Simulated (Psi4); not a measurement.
# MP2/cc-pwCVTZ (density fitting, density fitting for correlation, sweep point 1) run of [SiH3]+ (SMILES [SiH3+])

What is the vertical ionisation energy of [SiH3]+ at MP2/cc-pwCVTZ (density fitting, density fitting for correlation, sweep point 1)? 

The calculation is run with Psi4 1.11.

**1. The structure to begin with**

[SiH3]+: 4 atoms, total charge +1, spin state singlet. As SMILES, `[SiH3+]`. The shape is that of a PBE0-D4/def2-TZVP optimisation.

Bond lengths: Si1–H2 1.472 Å, Si1–H3 1.472 Å, Si1–H4 1.472 Å. Angles: H2–Si1–H3 120.0°, H2–Si1–H4 120.0°, H3–Si1–H4 120.0°.

**2. The energy at MP2/cc-pwCVTZ (density fitting, density fitting for correlation, sweep point 1)**

Contents of input.in:

```
memory 1.6 GB

molecule {
  1 1
  Si     0.000000     0.000000     0.000000
  H      0.686900     0.675400     1.113000
  H     -0.118400    -1.467200    -0.009900
  H     -0.568500     0.791700    -1.103100
  symmetry c1
}

set puream true
set scf_type df
set num_frozen_docc 5

E, wfn = energy("mp2/cc-pwCVTZ", return_wfn=True)
print_variables()
```

Started as:

```
$ psi4 -n 1 input.in input.out
```

input.out:

```text
[...]
  Running in c1 symmetry.
[...]
  Nuclear repulsion =   15.721450087033412
[...]
  Multiplicity = 1
[...]
  Nalpha       = 8
  Nbeta        = 8
[...]
    Number of basis functions: 101
[...]
   @DF-RHF iter   1:  -290.32950943716537   -2.17322e-01   2.07160e-03 DIIS/ADIIS
[...]
   @DF-RHF iter   8:  -290.36446050747890   -4.43379e-11   6.22985e-09 DIIS
[...]
    Orbital Energies [Eh]
    ---------------------
    Doubly Occupied:
       1A    -69.119509     2A     -6.463248     3A     -4.569562
       4A     -4.566377     5A     -4.566377     6A     -0.987050
       7A     -0.774910     8A     -0.774900
[...]
  @DF-RHF Final Energy:  -290.36446050747890
   => Energetics <=
    Nuclear Repulsion Energy =             15.7214500870334124
    One-Electron Energy =                -428.5279534648648792
    Two-Electron Energy =                 122.4420428703525801
    Total Energy =                       -290.3644605074788956
[...]
 Multipole Moments:
 ------------------------------------------------------------------------------------
     Multipole            Electronic (a.u.)      Nuclear  (a.u.)        Total (a.u.)
 ------------------------------------------------------------------------------------
 L = 1.  Multiply by 2.5417464519 to convert [e a0] to [Debye]
 Dipole X            :         -0.0000023            0.0000000           -0.0000023
 Dipole Y            :          0.0001278           -0.0000845            0.0000432
 Dipole Z            :         -0.0000052           -0.0000000           -0.0000052
 Magnitude           :                                                    0.0000436
[...]
```

It took 2 s on 1 thread of AMD EPYC 9R14 (Zen 4), shared host; peak memory 0.29 GiB.

**3. Doublet [SiH3]2+ at the same level**

Contents of job.dat:

```
memory 1.6 GB

molecule {
  2 2
  Si     0.000000     0.000000     0.000000
  H      0.686900     0.675400     1.113000
  H     -0.118400    -1.467200    -0.009900
  H     -0.568500     0.791700    -1.103100
  symmetry c1
}

set {
  basis           cc-pwCVTZ
  reference       uhf
  puream          true
  scf_type        df
  num_frozen_docc 5
  maxiter         150
}

e_tot, wfn = energy('mp2', return_wfn=True)
```

Started as:

```
$ psi4 -i job.dat -o job.out -n 1
```

job.out:

```text
[...]
  Running in c1 symmetry.
[...]
  Nuclear repulsion =   15.721450087033412
[...]
  Multiplicity = 2
[...]
  Nalpha       = 8
  Nbeta        = 7
[...]
    Number of basis functions: 101
[...]
   @DF-UHF iter   1:  -289.52854587625177    5.83642e-01   2.98475e-03 ADIIS/DIIS
[...]
   @DF-UHF iter  16:  -289.62595588197058    3.01281e-09   8.74123e-09 DIIS
[...]
   @S^2 Observed:                7.759020705E-01
[...]
    Orbital Energies [Eh]
    ---------------------
    Alpha Occupied:
       1A    -69.479642     2A     -6.819813     3A     -4.931260
       4A     -4.923099     5A     -4.919154     6A     -1.387487
       7A     -1.184744     8A     -1.084332
    Alpha Virtual:
       9A     -0.525087    10A     -0.393942    11A     -0.353366
      12A     -0.329393    13A     -0.240250    14A     -0.220827
      15A     -0.190108    16A     -0.170247    17A     -0.140736
      18A     -0.095555    19A     -0.022834    20A     -0.019003
      21A      0.000111    22A      0.023228    23A      0.157113
      24A      0.189177    25A      0.251499    26A      0.335965
[...]
  @DF-UHF Final Energy:  -289.62595588197058
   => Energetics <=
    Nuclear Repulsion Energy =             15.7214500870334124
    One-Electron Energy =                -422.6315860544995076
    Two-Electron Energy =                 117.2841800854954784
    Total Energy =                       -289.6259558819706399
  UHF NO Occupations:
  HONO-2 :    6  A 1.9958977
  HONO-1 :    7  A 1.9911060
[...]
 Multipole Moments:
 ------------------------------------------------------------------------------------
     Multipole            Electronic (a.u.)      Nuclear  (a.u.)        Total (a.u.)
 ------------------------------------------------------------------------------------
 L = 1.  Multiply by 2.5417464519 to convert [e a0] to [Debye]
 Dipole X            :         -0.0547427            0.0000000           -0.0547427
 Dipole Y            :         -0.6783051           -0.0000845           -0.6783896
 Dipole Z            :         -0.0045717           -0.0000000           -0.0045717
 Magnitude           :                                                    0.6806101
[...]
```

Wall time 2.2 s (1 thread of AMD EPYC 9R14 (Zen 4), shared host); peak memory 0.29 GiB.

**4. Outcome**

Level: MP2/cc-pwCVTZ (density fitting, density fitting for correlation, sweep point 1), 5 core orbitals frozen.

```
                                                                    quantity          value
                                               singlet [SiH3]+: total energy  -290.46788 Eh
                        singlet [SiH3]+: HOMO energy (Hartree–Fock orbitals)      -21.09 eV
                        singlet [SiH3]+: LUMO energy (Hartree–Fock orbitals)       -6.64 eV
                      singlet [SiH3]+: HOMO–LUMO gap (Hartree–Fock orbitals)       14.45 eV
                singlet [SiH3]+: correlation energy (5 core orbitals frozen)     -103.4 mEh
                                              doublet [SiH3]2+: total energy  -289.70095 Eh
doublet [SiH3]2+: HOMO energy (Hartree–Fock orbitals) (highest over α and β)      -28.16 eV
 doublet [SiH3]2+: LUMO energy (Hartree–Fock orbitals) (lowest over α and β)      -19.19 eV
               doublet [SiH3]2+: correlation energy (5 core orbitals frozen)      -75.0 mEh
                         doublet [SiH3]2+: ⟨S²⟩ of the reference determinant          0.776
                        vertical ionisation energy (to the doublet dication)      20.869 eV
```

What this shows: The vertical ionisation energy comes to 20.87 eV (2014 kJ/mol).
